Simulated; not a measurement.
CuCl (zinc blende, F-43m), PBEsol in a plane-wave PAW code, all energies at zero smearing, with the estimated change up to a 700 eV cutoff added, with one set of potentials and settings (totals compare only within such a set). Cell of 2 atoms (1 Cu, 1 Cl): -7650.320 eV.

```tsv
element	reference phase	E (eV/atom)
Cu	Fm-3m, 1 atoms in the cell	-6588.7768
Cl	Cmce, 4 atoms in the cell	-1060.8120
```

Formation energy per atom, worked out: (-7650.320 − 1×(-6588.7768) − 1×(-1060.8120))/2 = -0.366 eV/atom (-35 kJ per mol of atoms), at 0 K, without zero-point energy or fitted corrections.

Measured, for comparison: ΔH_f (eV/atom) -0.71 [room temperature; 298 K; as given in CRC Handbook of Chemistry and Physics, Standard Thermodynamic Properties of Chemical Substances] against -0.37. The calculation is for a static lattice.

The cell was relaxed with PBEsol under the symmetry of its start. The run is not spin-polarised. The references are the lowest solids computed at this level, not always the standard phases (solids in place of the gases).

Potentials: the later of the program's two PAW sets.
